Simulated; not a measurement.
Results of PBEsol (PAW) for hcp Os.

Numerical settings: plane-wave cutoff 520 eV, 30×30×16 k mesh (along the axes of the cell as run), Fermi–Dirac smearing of 0.07 eV, no spin polarisation, scalar-relativistic PAW data made under PBE.

Computed at the level's own relaxed cell.

Hill averages of the elastic tensor: K = 432.0 GPa, G = 283.6 GPa. Volume 13.891 Å³/atom, mean atomic mass 190.230 u.

Q: Work out the density, the sound velocities of a polycrystal and the elastic Debye temperature, and Pugh's ratio at this level.

A: ρ = 1.66054 × 190.230/13.891 = 22.740 g/cm³. v_l = √[(K + 4G/3)/ρ] = 5.969 km/s and v_t = √(G/ρ) = 3.531 km/s. The mean follows from 3/v_m³ = 1/v_l³ + 2/v_t³: v_m = 3.911 km/s. Θ_D = (ħ/k_B) v_m (6π²/V)^(1/3) = 76.38 K Å s/km × 3.911 × 1.6215 Å⁻¹ = 484 K, counting all atoms of the cell. K/G = 1.52, to be set beside Pugh's rough bound of 1.75 between brittle and ductile metals.
